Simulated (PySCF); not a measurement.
C$_{4}$H$_{9}$, charge -1, singlet, geometry from GFN2-xTB (in this run its highest filled SCF level lies above zero, so its values depend strongly on the basis, on diffuse functions most of all). Base run: PySCF with BLYP/STO-3G.

Here is a job for PySCF.
```python
from pyscf import gto, scf, dft

mol = gto.M(
    atom='''
C     0.00360706    0.07275878    0.35852744
H     0.01413019   -0.02455558    1.49184561
C     0.00197210    1.48905250   -0.21294948
H    -0.87836911    2.02265113    0.26479170
H     0.89409793    2.01789160    0.24792523
C     1.24251803   -0.68650164   -0.13018073
H     1.27251834   -0.67330054   -1.21910898
H     2.14853428   -0.20354655    0.23586489
H     1.24765967   -1.73021109    0.20964392
C    -1.24843893   -0.67981278   -0.10647724
H    -1.29908454   -0.66639513   -1.19463808
H    -1.25271749   -1.72349693    0.23343705
H    -2.14471882   -0.19201806    0.27671870
''',
    basis='sto-3g',
    charge=-1,
    verbose=3,
)

mf = dft.RKS(mol)
mf.xc = 'blyp'
mf.kernel()
```

Variants of this job, named by their change:

| change | ΔE vs base (kcal/mol) | <S^2> | SCF cycles | outcome |
|---|---|---|---|---|
| base | 0.000 | 0.000 | 9 | converged |
| reference = unrestricted | 0.000 | 0.000 | 9 | converged |
| charge = -2; multiplicity = 2 | 433.0 | 0.751 | 14 | converged |
| charge = 0; multiplicity = 2; reference = restricted open-shell | -100.6 | 0.750 | 8 | converged |
| charge = 1; multiplicity = 1 | [?] | 0.000 | 11 | converged |
| charge = 0; multiplicity = 2 | -100.9 | 0.752 | 9 | converged |
| charge = 0; multiplicity = 4 | 225.4 | 3.753 | 17 | converged |
| charge = -1; multiplicity = 5 | - | - | 32 | not converged |
| charge = -1; multiplicity = 3 | 180.0 | 2.002 | 14 | converged |

Some entries are withheld; supply them.


- charge = 1; multiplicity = 1, ΔE vs base (kcal/mol): 88.1

Open shells are given as the SCF converged; they aren't shown to be the lowest states, and a large step between rows can be another state.

All states are at the same geometry, so the differences are vertical. Another spin state of an ion may lie lower. Anions depend strongly on diffuse functions, and one that lies above the neutral species isn't bound at this level. A row whose <S^2> is well above S(S+1) is a mixture of spin states.
